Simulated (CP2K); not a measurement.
# [SiH3]+ (SMILES [SiH3+]) at AM1

What is the vertical ionisation energy of [SiH3]+ at AM1? 

The calculation is run with CP2K 2026.2.

4 further runs of the same task are left out: 3 that didn't finish, 1 set aside as unsound or not needed.

### 1 The structure to begin with

[SiH3]+ has 4 atoms, charge +1, and is taken as a singlet. As SMILES, `[SiH3+]`. The shape is that of a PBE0-D4/def2-TZVP optimisation.

Bond lengths: Si1–H2 1.472 Å, Si1–H3 1.472 Å, Si1–H4 1.472 Å. Angles: H2–Si1–H3 120.0°, H2–Si1–H4 120.0°, H3–Si1–H4 120.0°.

### 2 The energy at AM1

Contents of job.inp:

```
&FORCE_EVAL
   METHOD QUICKSTEP
   &DFT
      CHARGE 1
      # Quickstep
      &QS
         METHOD AM1
         EPS_DEFAULT 1.0E-10
         &SE
            &COULOMB
               CUTOFF [angstrom] 50
               RC_RANGE [angstrom] 0
            &END COULOMB
            &EXCHANGE
               CUTOFF [angstrom] 50
               RC_RANGE [angstrom] 0
            &END EXCHANGE
         &END SE
      &END QS
      &POISSON
         PERIODIC NONE
         POISSON_SOLVER ANALYTIC
      &END POISSON
      &SCF
         SCF_GUESS ATOMIC
         EPS_SCF 1.0E-07
         MAX_SCF 100
         ADDED_MOS 8
         &DIAGONALIZATION
            ALGORITHM STANDARD
         &END DIAGONALIZATION
         &MIXING
            METHOD DIRECT_P_MIXING
            ALPHA 0.4
         &END MIXING
      &END SCF
      &PRINT
         &MOMENTS
            PERIODIC F
            REFERENCE COM
            MAX_MOMENT 1
         &END MOMENTS
         &MO ON
            ENERGIES T
            OCCUPATION_NUMBERS T
            NDIGITS 6
            &EACH
               QS_SCF 0
            &END EACH
            ADD_LAST NUMERIC
         &END MO
         &HIRSHFELD OFF
         &END HIRSHFELD
      &END PRINT
   &END DFT
   # atoms, cell and kinds
   &SUBSYS
      &CELL
         ABC 17.3 18.3 18.2
         PERIODIC NONE
      &END CELL
      &COORD
         Si     0.000000     0.000000     0.000000
         H      0.686900     0.675400     1.113000
         H     -0.118400    -1.467200    -0.009900
         H     -0.568500     0.791700    -1.103100
      &END COORD
      &TOPOLOGY
         &CENTER_COORDINATES
         &END CENTER_COORDINATES
      &END TOPOLOGY
   &END SUBSYS
&END FORCE_EVAL
&GLOBAL
   PROJECT job
   RUN_TYPE ENERGY
   PRINT_LEVEL MEDIUM
&END GLOBAL
```

Command:

```sh
OMP_NUM_THREADS=1 cp2k.psmp -i job.inp > job.out 2>&1
```

Standard output, shortened:

```text
CP2K| version string:                                       CP2K version 2026.2
[...]
 GLOBAL| Method name                                                        CP2K
[...]
 GLOBAL| Run type                                                         ENERGY
[...]
 *** WARNING in qs_environment.F:2210 :: More added MOs requested than     ***
 *** available. The full set of unoccupied MOs will be used. Use           ***
 *** 'ADDED_MOS -1' to always use all available MOs and to get rid of this ***
[...]
                             - Atoms:                                          4
[...]
                             - Spherical basis functions:                      7
[...]
 Number of electrons:                                                          6
[...]
     1 P_Mix/Diag. 0.40E+00    0.0     0.80624117        -2.9800840067 -2.98E+00
[...]
    12 DIIS/Diag.  0.22E-07    0.0     0.00000009        -4.2251143088 -1.65E-08
  *** SCF run converged in    12 steps ***
  Core-core repulsion energy [eV]:                            109.02057805600639
  Core Hamiltonian energy [eV]:                              -137.24219872475570
  Two-electron integral energy [eV]:                         -173.49917324942660
  Electronic energy [eV]:                                    -223.99178534946898
  Total energy [eV]:                                         -114.97120729346261
  Atomic reference energy [eV]:                               124.66932702632670
  Heat of formation [kcal/mol]:                               223.64397169846603
[...]
 SE_DIPOLE| Moment [Debye]          0.00001711      -0.00010375       0.00002341
 SE_DIPOLE| Derivative [a.u.]       0.00000000       0.00000000       0.00000000
 ENERGY| Total FORCE_EVAL ( QS ) energy [hartree]             -4.225114308758741
[...]
```

It took 0.26 s on 1 thread of Arm Neoverse V1, shared host.

### 3 Doublet [SiH3]2+

Contents of calc.inp:

```
&GLOBAL
  PROJECT calc
  RUN_TYPE ENERGY
  PRINT_LEVEL MEDIUM
&END GLOBAL
&FORCE_EVAL
  METHOD Quickstep
  &DFT
    CHARGE 2
    MULTIPLICITY 2
    UKS T
    &QS
      METHOD AM1
      EPS_DEFAULT 1.0E-10
      &SE
        &COULOMB
          CUTOFF [angstrom] 50
          RC_RANGE [angstrom] 0
        &END COULOMB
        &EXCHANGE
          CUTOFF [angstrom] 50
          RC_RANGE [angstrom] 0
        &END EXCHANGE
      &END SE
    &END QS
    &POISSON
      PERIODIC NONE
      POISSON_SOLVER ANALYTIC
    &END POISSON
    &SCF
      SCF_GUESS ATOMIC
      EPS_SCF 1.0E-07
      MAX_SCF 40
      &OT ON
        MINIMIZER CG
        PRECONDITIONER FULL_SINGLE_INVERSE
      &END OT
      &OUTER_SCF
        EPS_SCF 1.0E-07
        MAX_SCF 10
      &END OUTER_SCF
    &END SCF
    &PRINT
      &MOMENTS
        PERIODIC F
        REFERENCE COM
        MAX_MOMENT 1
      &END MOMENTS
      &MO_CUBES
        NLUMO 3
        NHOMO -1
        WRITE_CUBE F
      &END MO_CUBES
      &HIRSHFELD OFF
      &END HIRSHFELD
    &END PRINT
  &END DFT
  &SUBSYS
    &CELL
      ABC [angstrom] 17.3 18.3 18.2
      PERIODIC NONE
    &END CELL
    &COORD
      Si     0.000000     0.000000     0.000000
      H      0.686900     0.675400     1.113000
      H     -0.118400    -1.467200    -0.009900
      H     -0.568500     0.791700    -1.103100
    &END COORD
    &TOPOLOGY
      &CENTER_COORDINATES
      &END CENTER_COORDINATES
    &END TOPOLOGY
  &END SUBSYS
&END FORCE_EVAL
```

Command:

```sh
OMP_NUM_THREADS=1 cp2k.psmp -i calc.inp > calc.out 2>&1
```

Standard output, shortened:

```text
CP2K| version string:                                       CP2K version 2026.2
[...]
 GLOBAL| Method name                                                        CP2K
[...]
 GLOBAL| Run type                                                         ENERGY
[...]
                             - Atoms:                                          4
[...]
                             - Spherical basis functions:                      7
[...]
 Number of electrons:                                                          3
[...]
     1 OT CG       0.80E-01    0.0     0.13649869        -3.0281164027 -3.03E+00
[...]
     4 OT CG       0.13E+01    0.0     0.00000005        -3.5330854414 -9.97E-13
  *** SCF run converged in     4 steps ***
  Core-core repulsion energy [eV]:                            109.02057805600639
  Core Hamiltonian energy [eV]:                              -116.82922181648604
  Two-electron integral energy [eV]:                         -176.66300076480300
  Electronic energy [eV]:                                    -205.16072219888756
  Total energy [eV]:                                          -96.14014414288116
  Atomic reference energy [eV]:                               124.66932702632670
  Heat of formation [kcal/mol]:                               657.89863861387676
[...]
 SE_DIPOLE| Moment [Debye]         -0.55218238       0.81613543      -1.07779646
 SE_DIPOLE| Derivative [a.u.]       0.00000000       0.00000000       0.00000000
 *** WARNING in qs_scf_post_se.F:140 :: Printing of MO cube files not ***
 *** implemented for Semi-Empirical method.                           ***
 ENERGY| Total FORCE_EVAL ( QS ) energy [hartree]             -3.533085441360866
[...]
```

Run time: 1 s. Hardware: 1 thread of Arm Neoverse V1, shared host.

### 4 Results

Level: AM1.

| quantity | value |
| --- | --- |
| singlet [SiH3]+: total energy | -4.22511 Eh |
| singlet [SiH3]+: HOMO energy | -19.03 eV |
| singlet [SiH3]+: LUMO energy | -8.42 eV |
| singlet [SiH3]+: HOMO–LUMO gap | 10.61 eV |
| singlet [SiH3]+: heat of formation | 223.6 kcal/mol |
| doublet [SiH3]2+: total energy | -3.53309 Eh |
| doublet [SiH3]2+: heat of formation | 657.9 kcal/mol |
| vertical ionisation energy (to the doublet dication) | 18.831 eV |

In words: Removing an electron at fixed nuclei costs 18.83 eV (434 kcal/mol).
